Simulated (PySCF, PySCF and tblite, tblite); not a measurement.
# 3-pentanone (C₅H₁₀O): conformers and averaged spectra, part 2 of 3

PySCF and tblite. Atoms count from 0. The steps go on from the part before.

## (10) Shieldings, conformer 2: WP04/pcSseg-1 in chloroform

What the job is given:

```
{"job": {"xc": "WP04", "basis": "pcSseg-1", "solvent": "chloroform", "kind": "nmr", "pop": false}, "charge": 0, "multiplicity": 1}
C      2.224074     0.280194    -0.218687
C      0.997296     0.394868     0.684903
C      0.040267    -0.752119     0.424377
O      0.139607    -1.798036     1.020769
C     -1.030506    -0.532546    -0.625130
C     -2.228122     0.220007    -0.047553
H      2.935603     1.095175    -0.021248
H      2.741815    -0.674796    -0.044670
H      1.951152     0.326926    -1.284729
H      0.494359     1.361491     0.519439
H      1.301889     0.338644     1.740482
H     -0.607358     0.032040    -1.472963
H     -1.343037    -1.522034    -0.989445
H     -3.004580     0.365061    -0.812798
H     -1.944251     1.215001     0.329409
H     -2.675807    -0.340932     0.786434
```

The log of the run:

```text
coarse grid: 12720 points
cycle   1  E = -278.0631771020  dE =  4.494e-01  |g| = 1.125e+00  |ddm| = 3.425e+00
cycle   2  E = -277.4036431337  dE =  6.595e-01  |g| = 2.104e+00  |ddm| = 2.739e+00
cycle   3  E = -278.2755431050  dE = -8.719e-01  |g| = 3.765e-01  |ddm| = 2.252e+00
cycle   4  E = -278.3067936389  dE = -3.125e-02  |g| = 9.171e-02  |ddm| = 3.195e-01
cycle   5  E = -278.3087442962  dE = -1.951e-03  |g| = 2.031e-02  |ddm| = 6.811e-02
cycle   6  E = -278.3088334550  dE = -8.916e-05  |g| = 6.347e-03  |ddm| = 2.049e-02
cycle   7  E = -278.3088422261  dE = -8.771e-06  |g| = 1.024e-03  |ddm| = 5.961e-03
final grid: 120968 points
cycle   8  E = -278.3785138012  dE = -4.493e-05  |g| = 1.192e-02  |ddm| = 3.025e-02
cycle   9  E = -278.3784289846  dE =  8.482e-05  |g| = 2.396e-02  |ddm| = 2.253e-02
cycle  10  E = -278.3785427702  dE = -1.138e-04  |g| = 3.328e-03  |ddm| = 1.624e-02
cycle  11  E = -278.3785449974  dE = -2.227e-06  |g| = 2.016e-04  |ddm| = 2.134e-03
cycle  12  E = -278.3785450043  dE = -6.930e-09  |g| = 1.175e-04  |ddm| = 2.903e-04
cycle  13  E = -278.3785450076  dE = -3.297e-09  |g| = 1.915e-05  |ddm| = 1.124e-04
cycle  14  E = -278.3785450077  dE = -8.390e-11  |g| = 3.322e-06  |ddm| = 1.790e-05
converged SCF energy = -278.3785450077

GIAO shielding tensors (ppm)
atom      isotropic    diamagn.    paramagn.     s11        s22        s33       span
  0 C      156.826     246.965     -90.139    147.609    151.896    170.974     23.366
  1 C      133.652     253.623    -119.971    115.178    127.326    158.453     43.275
  2 C      -53.419     254.060    -307.479   -130.313   -116.271     86.327    216.640
  3 O     -287.561     405.243    -692.804   -798.154   -386.960    322.430   1120.584
  4 C      132.218     253.391    -121.173    113.729    123.610    159.316     45.586
  5 C      157.409     247.152     -89.743    150.264    150.880    171.082     20.818
  6 H       30.266      27.621       2.644     26.876     27.447     36.474      9.597
  7 H       30.481      29.196       1.284     26.609     28.882     35.952      9.343
  8 H       30.363      31.044      -0.681     26.374     29.788     34.928      8.553
  9 H       28.954      33.863      -4.909     25.761     29.042     32.058      6.297
 10 H       29.743      31.313      -1.570     26.985     28.291     33.952      6.967
 11 H       28.974      33.529      -4.556     25.977     29.041     31.904      5.927
 12 H       29.712      31.200      -1.488     26.743     28.538     33.854      7.110
 13 H       30.240      27.578       2.662     26.851     27.438     36.429      9.578
 14 H       30.289      31.211      -0.922     26.297     29.826     34.742      8.445
 15 H       30.506      29.229       1.278     26.706     28.744     36.070      9.364
```

Wall time 18 s (1 thread of Arm Neoverse V1, shared host); peak memory 0.91 GiB.

In short: HOMO -8.29 eV, LUMO -2.72 eV; dipole 3.71 D.

## (11) Single-point energy, conformer 2: B3LYP/def2-TZVP in chloroform

Changed since step 10:

```diff
@@ -1,2 +1,2 @@
-{"job": {"xc": "WP04", "basis": "pcSseg-1", "solvent": "chloroform", "kind": "nmr", "pop": false}, "charge": 0, "multiplicity": 1}
+{"job": {"xc": "B3LYP", "basis": "def2-TZVP", "solvent": "chloroform", "kind": "sp"}, "charge": 0, "multiplicity": 1}
 C      2.224074     0.280194    -0.218687
```

The log of the run:

```text
coarse grid: 12720 points
cycle   1  E = -271.7538470249  dE =  4.820e-01  |g| = 8.720e-01  |ddm| = 2.790e+00
cycle   2  E = -271.3600721219  dE =  3.938e-01  |g| = 1.683e+00  |ddm| = 4.905e+00
cycle   3  E = -271.8918230038  dE = -5.318e-01  |g| = 2.251e-01  |ddm| = 4.237e+00
cycle   4  E = -271.9028892363  dE = -1.107e-02  |g| = 6.316e-02  |ddm| = 1.854e-01
cycle   5  E = -271.9038021335  dE = -9.129e-04  |g| = 9.466e-03  |ddm| = 4.324e-02
cycle   6  E = -271.9038194476  dE = -1.731e-05  |g| = 3.705e-03  |ddm| = 1.053e-02
cycle   7  E = -271.9038224728  dE = -3.025e-06  |g| = 6.647e-04  |ddm| = 6.851e-03
final grid: 120968 points
cycle   8  E = -271.8969690317  dE = -6.409e-05  |g| = 7.368e-03  |ddm| = 7.035e-02
cycle   9  E = -271.8969500086  dE =  1.902e-05  |g| = 1.215e-02  |ddm| = 1.178e-02
cycle  10  E = -271.8969805096  dE = -3.050e-05  |g| = 2.358e-03  |ddm| = 9.189e-03
cycle  11  E = -271.8969814985  dE = -9.889e-07  |g| = 2.311e-04  |ddm| = 2.615e-03
cycle  12  E = -271.8969815097  dE = -1.113e-08  |g| = 7.680e-05  |ddm| = 2.261e-04
cycle  13  E = -271.8969815109  dE = -1.280e-09  |g| = 2.354e-05  |ddm| = 1.253e-04
cycle  14  E = -271.8969815111  dE = -1.371e-10  |g| = 2.699e-06  |ddm| = 2.831e-05
converged SCF energy = -271.8969815111
```

It took 19 s on 1 thread of Arm Neoverse V1, shared host; peak memory 0.93 GiB.

In short: HOMO -6.89 eV, LUMO -0.70 eV; dipole 3.66 D.

## (12) Shieldings, conformer 3: WP04/pcSseg-1 in chloroform

What the job is given:

```
{"job": {"xc": "WP04", "basis": "pcSseg-1", "solvent": "chloroform", "kind": "nmr", "pop": false}, "charge": 0, "multiplicity": 1}
C      1.621694     0.661580    -0.747733
C      1.252658    -0.088782     0.527436
C      0.167441    -1.133656     0.346915
O      0.342043    -2.279645     0.688696
C     -1.142916    -0.695146    -0.280504
C     -1.792312     0.513636     0.383799
H      0.780775     1.252249    -1.141558
H      2.452130     1.357967    -0.560897
H      1.943362    -0.032932    -1.539122
H      0.908755     0.627369     1.294791
H      2.122650    -0.615121     0.945212
H     -0.947040    -0.474291    -1.345223
H     -1.807322    -1.570678    -0.252249
H     -1.972834     0.331352     1.454539
H     -2.763593     0.735629    -0.081824
H     -1.173089     1.419412     0.297454
```

The log of the run:

```text
coarse grid: 12720 points
cycle   1  E = -278.0602839788  dE =  4.544e-01  |g| = 1.127e+00  |ddm| = 3.438e+00
cycle   2  E = -277.4115534290  dE =  6.487e-01  |g| = 2.091e+00  |ddm| = 2.901e+00
cycle   3  E = -278.2741158764  dE = -8.626e-01  |g| = 3.762e-01  |ddm| = 2.400e+00
cycle   4  E = -278.3051275770  dE = -3.101e-02  |g| = 9.241e-02  |ddm| = 3.233e-01
cycle   5  E = -278.3071013975  dE = -1.974e-03  |g| = 2.089e-02  |ddm| = 7.265e-02
cycle   6  E = -278.3071964032  dE = -9.501e-05  |g| = 6.196e-03  |ddm| = 2.221e-02
cycle   7  E = -278.3072046511  dE = -8.248e-06  |g| = 1.013e-03  |ddm| = 6.092e-03
final grid: 120968 points
cycle   8  E = -278.3773044355  dE = -5.740e-05  |g| = 1.195e-02  |ddm| = 3.279e-02
cycle   9  E = -278.3772237783  dE =  8.066e-05  |g| = 2.342e-02  |ddm| = 2.319e-02
cycle  10  E = -278.3773335841  dE = -1.098e-04  |g| = 3.566e-03  |ddm| = 1.678e-02
cycle  11  E = -278.3773360794  dE = -2.495e-06  |g| = 2.542e-04  |ddm| = 2.329e-03
cycle  12  E = -278.3773360924  dE = -1.301e-08  |g| = 1.127e-04  |ddm| = 3.569e-04
cycle  13  E = -278.3773360953  dE = -2.910e-09  |g| = 2.525e-05  |ddm| = 1.153e-04
cycle  14  E = -278.3773360954  dE = -1.479e-10  |g| = 3.634e-06  |ddm| = 2.396e-05
converged SCF energy = -278.3773360954

GIAO shielding tensors (ppm)
atom      isotropic    diamagn.    paramagn.     s11        s22        s33       span
  0 C      158.435     248.869     -90.433    148.173    157.191    169.942     21.770
  1 C      132.317     253.140    -120.822    112.236    124.392    160.324     48.088
  2 C      -51.936     253.082    -305.017   -125.954   -114.406     84.553    210.506
  3 O     -298.213     403.089    -701.302   -806.350   -381.833    293.543   1099.893
  4 C      132.284     253.118    -120.835    112.283    124.266    160.302     48.020
  5 C      158.504     248.888     -90.383    148.166    157.491    169.856     21.690
  6 H       30.156      32.642      -2.486     26.158     30.136     34.175      8.017
  7 H       30.308      28.225       2.082     26.582     27.691     36.650     10.068
  8 H       30.517      30.153       0.364     27.292     28.180     36.080      8.788
  9 H       29.043      32.649      -3.606     26.262     28.980     31.887      5.625
 10 H       29.627      30.579      -0.953     25.926     29.019     33.935      8.008
 11 H       29.049      32.584      -3.535     26.332     28.872     31.942      5.611
 12 H       29.612      30.558      -0.946     25.863     29.058     33.915      8.052
 13 H       30.510      30.177       0.333     27.318     28.147     36.065      8.747
 14 H       30.312      28.207       2.105     26.560     27.721     36.656     10.096
 15 H       30.149      32.651      -2.502     26.171     30.105     34.170      7.998
```

Run time: 16 s. Hardware: 1 thread of Arm Neoverse V1, shared host; peak memory 0.9 GiB.

This run: HOMO -8.28 eV, LUMO -2.66 eV; dipole 3.90 D.

## (13) Single-point energy, conformer 3: B3LYP/def2-TZVP in chloroform

Changed since step 12:

```diff
@@ -1,2 +1,2 @@
-{"job": {"xc": "WP04", "basis": "pcSseg-1", "solvent": "chloroform", "kind": "nmr", "pop": false}, "charge": 0, "multiplicity": 1}
+{"job": {"xc": "B3LYP", "basis": "def2-TZVP", "solvent": "chloroform", "kind": "sp"}, "charge": 0, "multiplicity": 1}
 C      1.621694     0.661580    -0.747733
```

The log of the run:

```text
coarse grid: 12720 points
cycle   1  E = -271.7516231268  dE =  4.882e-01  |g| = 8.746e-01  |ddm| = 2.802e+00
cycle   2  E = -271.3607151096  dE =  3.909e-01  |g| = 1.680e+00  |ddm| = 8.395e+00
cycle   3  E = -271.8907535967  dE = -5.300e-01  |g| = 2.258e-01  |ddm| = 7.388e+00
cycle   4  E = -271.9017898910  dE = -1.104e-02  |g| = 6.469e-02  |ddm| = 1.931e-01
cycle   5  E = -271.9027527693  dE = -9.629e-04  |g| = 9.642e-03  |ddm| = 5.388e-02
cycle   6  E = -271.9027710605  dE = -1.829e-05  |g| = 3.610e-03  |ddm| = 1.507e-02
cycle   7  E = -271.9027738616  dE = -2.801e-06  |g| = 7.165e-04  |ddm| = 1.058e-02
final grid: 120968 points
cycle   8  E = -271.8961988418  dE = -8.182e-05  |g| = 7.510e-03  |ddm| = 9.822e-02
cycle   9  E = -271.8961804472  dE =  1.839e-05  |g| = 1.205e-02  |ddm| = 1.344e-02
cycle  10  E = -271.8962106963  dE = -3.025e-05  |g| = 2.461e-03  |ddm| = 1.191e-02
cycle  11  E = -271.8962117544  dE = -1.058e-06  |g| = 3.108e-04  |ddm| = 4.158e-03
cycle  12  E = -271.8962117750  dE = -2.055e-08  |g| = 8.060e-05  |ddm| = 3.812e-04
cycle  13  E = -271.8962117763  dE = -1.359e-09  |g| = 2.499e-05  |ddm| = 1.724e-04
cycle  14  E = -271.8962117765  dE = -1.502e-10  |g| = 3.085e-06  |ddm| = 4.677e-05
converged SCF energy = -271.8962117765
```

Run time: 22 s. Hardware: 1 thread of Arm Neoverse V1, shared host; peak memory 0.92 GiB.

This run: HOMO -6.87 eV, LUMO -0.64 eV; dipole 3.82 D.

## (14) Couplings, conformer 1: B3LYP/pcSseg-1+pcJ-1

What the job is given:

```
{"job": {"xc": "B3LYP", "basis": {"default": "pcSseg-1", "H": "pcJ-1"}, "nuclei": ["H", "F", "P", "Si", "B"], "kind": "j"}, "charge": 0, "multiplicity": 1}
C     -2.454650    -0.382083     0.605271
C     -1.336232    -0.207194    -0.402068
C      0.000601     0.122980     0.229934
O      0.154950     0.117501     1.428408
C      1.133990     0.459623    -0.718009
C      2.476428     0.601195    -0.029810
H     -2.200584    -1.162769     1.336921
H     -2.622429     0.545839     1.171981
H     -3.396260    -0.659590     0.108972
H     -1.570350     0.576610    -1.144406
H     -1.189912    -1.125555    -1.000600
H      1.158727    -0.306639    -1.513048
H      0.850584     1.393946    -1.237405
H      2.430555     1.365165     0.759689
H      3.262058     0.883707    -0.746082
H      2.771866    -0.341785     0.453648
```

The log of the run:

```text
coarse grid: 12720 points
cycle   1  E = -271.5549019902  dE =  5.129e-01  |g| = 8.853e-01  |ddm| = 2.990e+00
cycle   2  E = -271.0344135160  dE =  5.205e-01  |g| = 1.836e+00  |ddm| = 3.037e+00
cycle   3  E = -271.7048503354  dE = -6.704e-01  |g| = 2.299e-01  |ddm| = 2.497e+00
cycle   4  E = -271.7164753300  dE = -1.162e-02  |g| = 7.205e-02  |ddm| = 2.294e-01
cycle   5  E = -271.7176637055  dE = -1.188e-03  |g| = 9.926e-03  |ddm| = 5.725e-02
cycle   6  E = -271.7176840352  dE = -2.033e-05  |g| = 2.948e-03  |ddm| = 1.062e-02
cycle   7  E = -271.7176857566  dE = -1.721e-06  |g| = 9.268e-04  |ddm| = 3.799e-03
final grid: 120968 points
cycle   8  E = -271.7769680497  dE = -3.591e-05  |g| = 7.649e-03  |ddm| = 2.327e-02
cycle   9  E = -271.7769433311  dE =  2.472e-05  |g| = 1.358e-02  |ddm| = 1.516e-02
cycle  10  E = -271.7769800229  dE = -3.669e-05  |g| = 2.417e-03  |ddm| = 1.136e-02
cycle  11  E = -271.7769811881  dE = -1.165e-06  |g| = 1.068e-04  |ddm| = 2.013e-03
cycle  12  E = -271.7769811904  dE = -2.305e-09  |g| = 5.138e-05  |ddm| = 1.644e-04
cycle  13  E = -271.7769811910  dE = -6.025e-10  |g| = 1.396e-05  |ddm| = 6.340e-05
converged SCF energy = -271.7769811910

Indirect spin-spin couplings (Hz)
  i      j    bonds     total        FC       PSO       DSO        SD
  6 H    7 H    2    -15.412   -15.318     2.193    -2.288         -
  6 H    8 H    2    -13.681   -13.523     2.441    -2.598         -
  6 H    9 H    3     16.261    16.654     2.382    -2.775         -
  6 H   10 H    3      3.882     3.999     0.423    -0.541         -
  7 H    8 H    2    -13.737   -13.583     2.436    -2.591         -
  7 H    9 H    3      4.221     4.340     0.399    -0.517         -
  7 H   10 H    3     16.095    16.492     2.380    -2.777         -
  7 H   12 H    5      0.199     0.281     0.297    -0.378         -
  8 H    9 H    3      3.366     3.495     0.429    -0.558         -
  8 H   10 H    3      4.235     4.350     0.358    -0.474         -
  9 H   10 H    2    -21.670   -21.746     1.817    -1.742         -
  9 H   11 H    4     -0.231    -0.258    -0.183     0.211         -
  9 H   12 H    4      1.585     1.369    -1.288     1.503         -
 10 H   11 H    4      1.579     1.356    -1.324     1.547         -
 10 H   12 H    4      0.536     0.631     0.565    -0.661         -
 10 H   15 H    5      0.204     0.283     0.280    -0.359         -
 11 H   12 H    2    -21.611   -21.685     1.818    -1.743         -
 11 H   13 H    3     16.309    16.702     2.382    -2.775         -
 11 H   14 H    3      3.362     3.491     0.427    -0.555         -
 11 H   15 H    3      4.214     4.334     0.399    -0.518         -
 12 H   13 H    3      3.912     4.029     0.424    -0.541         -
 12 H   14 H    3      4.254     4.370     0.360    -0.476         -
 12 H   15 H    3     16.087    16.485     2.381    -2.778         -
 13 H   14 H    2    -13.693   -13.536     2.441    -2.599         -
 13 H   15 H    2    -15.412   -15.317     2.194    -2.289         -
 14 H   15 H    2    -13.739   -13.584     2.436    -2.590         -
```

It took 28 s on 1 thread of Arm Neoverse V1, shared host; peak memory 0.93 GiB.

In short: HOMO -6.92 eV, LUMO -0.52 eV; dipole 2.72 D.

## (15) Couplings, conformer 2: B3LYP/pcSseg-1+pcJ-1

What the job is given:

```
{"job": {"xc": "B3LYP", "basis": {"default": "pcSseg-1", "H": "pcJ-1"}, "nuclei": ["H", "F", "P", "Si", "B"], "kind": "j"}, "charge": 0, "multiplicity": 1}
C      2.224074     0.280194    -0.218687
C      0.997296     0.394868     0.684903
C      0.040267    -0.752119     0.424377
O      0.139607    -1.798036     1.020769
C     -1.030506    -0.532546    -0.625130
C     -2.228122     0.220007    -0.047553
H      2.935603     1.095175    -0.021248
H      2.741815    -0.674796    -0.044670
H      1.951152     0.326926    -1.284729
H      0.494359     1.361491     0.519439
H      1.301889     0.338644     1.740482
H     -0.607358     0.032040    -1.472963
H     -1.343037    -1.522034    -0.989445
H     -3.004580     0.365061    -0.812798
H     -1.944251     1.215001     0.329409
H     -2.675807    -0.340932     0.786434
```

The log of the run:

```text
coarse grid: 12720 points
cycle   1  E = -271.5591708689  dE =  4.881e-01  |g| = 8.673e-01  |ddm| = 2.948e+00
cycle   2  E = -271.0958098048  dE =  4.634e-01  |g| = 1.764e+00  |ddm| = 2.766e+00
cycle   3  E = -271.6994364264  dE = -6.036e-01  |g| = 2.374e-01  |ddm| = 2.229e+00
cycle   4  E = -271.7121269138  dE = -1.269e-02  |g| = 6.926e-02  |ddm| = 2.257e-01
cycle   5  E = -271.7132257009  dE = -1.099e-03  |g| = 1.056e-02  |ddm| = 5.417e-02
cycle   6  E = -271.7132470020  dE = -2.130e-05  |g| = 4.148e-03  |ddm| = 9.978e-03
cycle   7  E = -271.7132507923  dE = -3.790e-06  |g| = 8.418e-04  |ddm| = 4.988e-03
final grid: 120968 points
cycle   8  E = -271.7724535972  dE = -3.629e-05  |g| = 7.695e-03  |ddm| = 2.179e-02
cycle   9  E = -271.7724245741  dE =  2.902e-05  |g| = 1.430e-02  |ddm| = 1.496e-02
cycle  10  E = -271.7724658832  dE = -4.131e-05  |g| = 2.332e-03  |ddm| = 1.133e-02
cycle  11  E = -271.7724669467  dE = -1.064e-06  |g| = 1.446e-04  |ddm| = 1.843e-03
cycle  12  E = -271.7724669511  dE = -4.377e-09  |g| = 7.366e-05  |ddm| = 2.309e-04
cycle  13  E = -271.7724669524  dE = -1.329e-09  |g| = 1.644e-05  |ddm| = 9.438e-05
cycle  14  E = -271.7724669525  dE = -6.679e-11  |g| = 2.961e-06  |ddm| = 1.783e-05
converged SCF energy = -271.7724669525

Indirect spin-spin couplings (Hz)
  i      j    bonds     total        FC       PSO       DSO        SD
  6 H    7 H    2    -14.204   -14.032     2.406    -2.578         -
  6 H    8 H    2    -14.605   -14.458     2.373    -2.520         -
  6 H    9 H    3      5.179     5.284     0.338    -0.443         -
  6 H   10 H    3      4.722     4.841     0.381    -0.501         -
  6 H   13 H    6     -0.297    -0.169     0.716    -0.844         -
  7 H    8 H    2    -13.846   -13.708     2.276    -2.415         -
  7 H    9 H    3     16.739    17.125     2.346    -2.732         -
  7 H   10 H    3      4.733     4.811     0.315    -0.393         -
  8 H    9 H    3      3.988     4.082     0.348    -0.442         -
  8 H   10 H    3     17.340    17.728     2.361    -2.750         -
  8 H   11 H    5      0.258    -0.088    -1.815     2.161         -
  9 H   10 H    2    -11.096   -11.080     2.016    -2.031         -
  9 H   11 H    4     -0.195    -0.324    -0.934     1.063         -
  9 H   12 H    4      0.898     1.135     1.372    -1.609         -
  9 H   14 H    5      0.206    -0.191    -2.034     2.430         -
 10 H   11 H    4      0.931     1.168     1.374    -1.611         -
 10 H   12 H    4      0.769     1.051     1.520    -1.802         -
 11 H   12 H    2    -11.433   -11.415     2.019    -2.037         -
 11 H   13 H    3      5.656     5.760     0.330    -0.434         -
 11 H   14 H    3      3.977     4.068     0.346    -0.438         -
 11 H   15 H    3     17.015    17.401     2.351    -2.738         -
 12 H   13 H    3      4.422     4.543     0.387    -0.508         -
 12 H   14 H    3     17.217    17.602     2.362    -2.746         -
 12 H   15 H    3      4.638     4.723     0.332    -0.417         -
 13 H   14 H    2    -14.791   -14.648     2.367    -2.510         -
 13 H   15 H    2    -14.368   -14.198     2.404    -2.575         -
 14 H   15 H    2    -13.785   -13.647     2.283    -2.421         -
```

Wall time 30 s (1 thread of Arm Neoverse V1, shared host); peak memory 0.93 GiB.

In short: HOMO -6.78 eV, LUMO -0.66 eV; dipole 2.88 D.

(Continued in part 3 of 3.)
